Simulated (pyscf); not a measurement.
Homolytic dissociation enthalpies at 298 K of O–Si, O–Sn bonds in 8 gas-phase molecules, in kcal/mol. Single points on ωB97X-D3(BJ)/def2-SVP structures (PySCF, gas phase). Both columns use the same structures and thermal terms. Rows were drawn at random from the closed-shell molecules with such a bond whose radicals are computed, keep their shape and have no isomer in the data more than 5 kcal/mol lower.

```json
[
 {"row": "1", "molecule": "HO–Si(OH)(OH)–O–SiH₃", "radicals": "•O–Si(OH)(OH)–OH + SiH₃•", "PBE/def2-TZVP": "120.2", "ωB97M-D3(BJ)/def2-TZVP": "129.9"},
 {"row": "2", "molecule": "H₃Si–O–Zn–Cl", "radicals": "SiH₃• + •O–Zn–Cl", "PBE/def2-TZVP": "120.2", "ωB97M-D3(BJ)/def2-TZVP": "127.1"},
 {"row": "3", "molecule": "H₂N–Sn(NH₂)(NH₂)–OH", "radicals": "H₂N–Sn•(NH₂)–NH₂ + OH•", "PBE/def2-TZVP": "84.4", "ωB97M-D3(BJ)/def2-TZVP": "88.9"},
 {"row": "4", "molecule": "F–CH(F)–O–SiH₃", "radicals": "•O–CH(F)–F + SiH₃•", "PBE/def2-TZVP": "108.8", "ωB97M-D3(BJ)/def2-TZVP": "117.2"},
 {"row": "5", "molecule": "H₂N–Si(OH)(Cl)–Cl", "radicals": "H₂N–Si•(Cl)–Cl + OH•", "PBE/def2-TZVP": "124.6", "ωB97M-D3(BJ)/def2-TZVP": "131.1"},
 {"row": "6", "molecule": "F–Ga(F)–O–SiH₃", "radicals": "•O–Ga(F)–F + SiH₃•", "PBE/def2-TZVP": "120.4", "ωB97M-D3(BJ)/def2-TZVP": "126.9"},
 {"row": "7", "molecule": "HO–Si(SiH₃)(SiH₃)–SiH₃", "radicals": "OH• + H₃Si–Si•(SiH₃)–SiH₃", "PBE/def2-TZVP": "107.6", "ωB97M-D3(BJ)/def2-TZVP": "110.1"},
 {"row": "8", "molecule": "F–C(F)(F)–O–Si(F)(F)–F", "radicals": "•O–C(F)(F)–F + F–Si•(F)–F", "PBE/def2-TZVP": "122.9", "ωB97M-D3(BJ)/def2-TZVP": "?"}
]
```

Question: Fit a line that carries the PBE values to the last column and predict row 8.

Answer: In the 7 complete rows the last column lies 2.5 to 9.7 kcal/mol from PBE (mean 6.4, median 6.5). Least squares gives y = -2.6 + 1.08·x with residuals of 1.9 kcal/mol (root mean square). For row 8: -2.6 + 1.08 × 122.9 = 130.1 kcal/mol. The computed value is 133.7 kcal/mol, 3.6 over the line. Left out: the spin-orbit lowering of OH. The term symbol of open-shell •O–Zn–Cl was not checked; spin-orbit terms are left out. Elements up to Kr have no core potential and no relativistic terms here. Elements past Kr carry the def2 core potentials, without spin-orbit coupling.
